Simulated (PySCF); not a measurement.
# One shape, several levels: C3H2N (SMILES C=[C]C#N)

Aim: a comparison of 3 runs (UHF/def2-TZVPPD, UMVS/DZP, TD-B97-2/STO-3G) of C3H2N. 

The results are computed with PySCF 2.14.0.

5 further runs of the same task are left out: 1 that didn't finish, 4 set aside as unsound or not needed.

### Step 1. The system as given

The species is C3H2N (6 atoms), meant as a doublet with charge 0. As SMILES, `C=[C]C#N`. The coordinates come from a GFN2-xTB relaxation.

Bond lengths: C1–C2 1.291 Å, C2–C3 1.320 Å, C3–N4 1.169 Å, C1–H5 1.084 Å, C1–H6 1.083 Å. Angles: C1–C2–C3 179.3°, C2–C3–N4 179.8°, C2–C1–H5 122.4°, C2–C1–H6 122.4°, H5–C1–H6 115.2°.

### Step 2. The energy at UHF/def2-TZVPPD (density fitting with cc-pvqz-jkfit, IEF-PCM chlorobenzene) (run 1)

Input file input.py:

```python
import pyscf.grad
from pyscf import gto, scf, solvent
from pyscf.pbc.tools.pyscf_ase import PySCF, ase_atoms_to_pyscf
from ase import Atoms

atoms = Atoms(['C', 'C', 'C', 'N', 'H', 'H'], positions=[
    [-0.514710, 0.908720, -0.300050],
    [0.101690, -0.166300, 0.061120],
    [0.723570, -1.274050, 0.421020],
    [1.275170, -2.252820, 0.743190],
    [-1.193160, 0.933220, -1.145090],
    [-0.392560, 1.851220, 0.219800],
])

molecule = gto.M(
    atom=ase_atoms_to_pyscf(atoms),
    basis='def2-tzvppd',
    verbose=3,
    max_memory=1860,
    spin=1,
)

mf = scf.UHF(molecule)
mf = mf.density_fit(auxbasis='cc-pvqz-jkfit')
mf = mf.PCM()
mf.with_solvent.method = 'IEF-PCM'
mf.with_solvent.eps = 5.6968  # chlorobenzene
mf.max_cycle = 100
atoms.calc = PySCF(method=mf)

e_ev = atoms.get_potential_energy()
print('energy %.6f eV' % e_ev)
```

Launch:

```bash
OMP_NUM_THREADS=1 python input.py
```

What it wrote:

```text
WARN: PCM is an experimental feature. It is still in testing.
Features and APIs may be changed in the future.

converged SCF energy = -169.202154108146  <S^2> = 1.3267784  2S+1 = 2.5113967
energy -4604.225131 eV
```

Run time: 62 s. Hardware: 1 thread of Arm Neoverse V1, shared host; peak memory 0.48 GiB.

### Step 3. Energy and gradient at UMVS/DZP (density fitting with cc-pvqz-jkfit) (run 2)

Input file start.xyz:

```xyz
6

C     -0.514710     0.908720    -0.300050
C      0.101690    -0.166300     0.061120
C      0.723570    -1.274050     0.421020
N      1.275170    -2.252820     0.743190
H     -1.193160     0.933220    -1.145090
H     -0.392560     1.851220     0.219800
```

Input file run.py:

```python
import pyscf.grad
from pyscf import gto, dft
from pyscf.pbc.tools.pyscf_ase import PySCF, ase_atoms_to_pyscf
from ase.io import read

atoms = read('start.xyz')

system = gto.M(
    atom=ase_atoms_to_pyscf(atoms),
    max_memory=1860,
    verbose=0,
    basis='dzp',
    spin=1,
)

mf = dft.UKS(system, xc='mvs')
mf = mf.density_fit(auxbasis='cc-pvqz-jkfit')
mf.max_cycle = 100
atoms.calc = PySCF(method=mf)

e_ev = atoms.get_potential_energy()
print('energy %.6f eV' % e_ev)
forces = atoms.get_forces()
print('forces (eV/A)')
print(forces.round(5))
print('dipole (e A)', atoms.get_dipole_moment().round(5))
```

Launch:

```bash
OMP_NUM_THREADS=1 python run.py
```

What it wrote:

```text
energy -4628.129371 eV
forces (eV/A)
[[-3.21100e-01  5.22520e-01 -1.90470e-01]
 [-1.89600e-02  6.57600e-02 -1.71000e-03]
 [-8.51500e-02  1.39690e-01 -5.65400e-02]
 [ 1.91408e+00 -3.38723e+00  1.11231e+00]
 [-3.78730e-01 -6.91800e-02 -5.00280e-01]
 [ 1.31000e-01  5.23700e-01  3.62560e-01]]
Dipole moment(X, Y, Z, Debye): -1.91353,  3.37335, -1.11661
dipole (e A) [-0.39839  0.70231 -0.23247]
```

Run time: 33 s. Hardware: 1 thread of Arm Neoverse V1, shared host; peak memory 0.68 GiB.

### Step 4. The excited states at TD-B97-2/STO-3G (sfX2C, density fitting with aug-cc-pvtz-jkfit) (run 3)

Input file calc.py:

```python
# C=[C]C#N
from pyscf import gto, dft, tdscf

mol = gto.Mole()
mol.atom = '''
C     -0.514710     0.908720    -0.300050
C      0.101690    -0.166300     0.061120
C      0.723570    -1.274050     0.421020
N      1.275170    -2.252820     0.743190
H     -1.193160     0.933220    -1.145090
H     -0.392560     1.851220     0.219800
'''
mol.max_memory = 1860
mol.spin = 1
mol.verbose = 4
mol.charge = 0
mol.basis = 'sto-3g'
mol.build()

ks = dft.UKS(mol)
ks.xc = 'b97-2'
ks = ks.sfx2c1e()
ks = ks.density_fit(auxbasis='aug-cc-pvtz-jkfit')
ks.max_cycle = 100
ks = ks.newton()
ks.kernel()

e_tot = ks.e_tot
print(f'total energy: {e_tot:.8f} hartree')

td = ks.TDDFT()
td.nstates = 3
td.kernel()
td.analyze()
roots = td.e * 27.211386
osc = td.oscillator_strength()
print('state   eV      nm      f')
for i, (w, f) in enumerate(zip(roots, osc), 1):
    print('%3d %9.4f %8.1f %9.5f' % (i, w, 1239.842 / w, f))
```

Launch:

```bash
OMP_NUM_THREADS=1 python calc.py
```

What it wrote:

```text
PySCF version 2.14.0

[... 75 lines left out ...]
WARN: HOMO -0.14290589986134 >= LUMO -0.142905899861341
[... 7 lines left out ...]
converged SCF energy = -168.020486966012  <S^2> = 0.78914785  2S+1 = 2.038772
total energy: -168.02048697 hartree
[... 23 lines left out ...]
** Transition electric dipole moments (AU) **
state          X           Y           Z        Dip. S.      Osc.
  1         0.0004      0.0001     -0.0003      0.0000      0.0000
  2        -0.0015     -0.0005      0.0010      0.0000      0.0000
  3        -0.0069      0.0119     -0.0041      0.0002      0.0000

** Transition velocity dipole moments (imaginary part, AU) **
state          X           Y           Z        Dip. S.      Osc.
  1         0.0004      0.0001     -0.0004      0.0000      0.0000
  2         0.0001      0.0000     -0.0001      0.0000      0.0000
  3        -0.0006      0.0010     -0.0003      0.0000      0.0000

** Transition magnetic dipole moments (imaginary part, AU) **
state          X           Y           Z
  1         0.4108     -0.7267      0.2391
  2         0.0523     -0.0926      0.0315
  3         0.0000      0.0000     -0.0001
state   eV      nm      f
  1    3.3957    365.1   0.00000
  2    3.8623    321.0   0.00000
  3    3.9116    317.0   0.00002
```

Run time: 20 s. Hardware: 1 thread of Arm Neoverse V1, shared host; peak memory 0.28 GiB.

The roots found:

| excited state | energy (eV) | strength |
| --- | --- | --- |
| 1 | 3.396 | 0.0000 |
| 2 | 3.862 | 0.0000 |
| 3 | 3.912 | 0.0000 |

### Step 5. All runs side by side

| run | level | task | dielectric constant | energy (Eh) | dipole moment (D) of the reference | HOMO energy (eV) | LUMO energy (eV) | wall time |
| --- | --- | --- | --- | --- | --- | --- | --- | --- |
| 1 | UHF/def2-TZVPPD (density fitting with cc-pvqz-jkfit, IEF-PCM chlorobenzene) | energy | 5.6968 | -169.202154 | 4.89 | -10.68 | 1.77 | 62 s |
| 2 | UMVS/DZP (density fitting with cc-pvqz-jkfit) | gradient | – | -170.080619 | 4.04 | -6.11 | -3.83 | 33 s |
| 3 | TD-B97-2/STO-3G (sfX2C, density fitting with aug-cc-pvtz-jkfit) | excited | – | -168.020487 | 2.97 | -4.86 | -0.85 | 20 s |

### Step 6. Outcome

| quantity | value |
| --- | --- |
| run 3: ground-state or mean-field energy | -168.02049 Eh |
| run 3: dipole moment (B97-2 Kohn–Sham density) | 2.97 D |
| run 3: HOMO energy (B97-2 Kohn–Sham orbitals) (highest over α and β) | -4.86 eV |
| run 3: LUMO energy (B97-2 Kohn–Sham orbitals) (lowest over α and β) | -0.85 eV |
| run 3: ⟨S²⟩ of the reference determinant | 0.789 |
| run 3: lowest excitation energy | 3.40 eV |

In run 3 the basis is minimal, so the values are rough. Spin contamination of the reference: run 1 ⟨S²⟩ = 1.33. All runs together took 1.9 min, the longest 62 s.
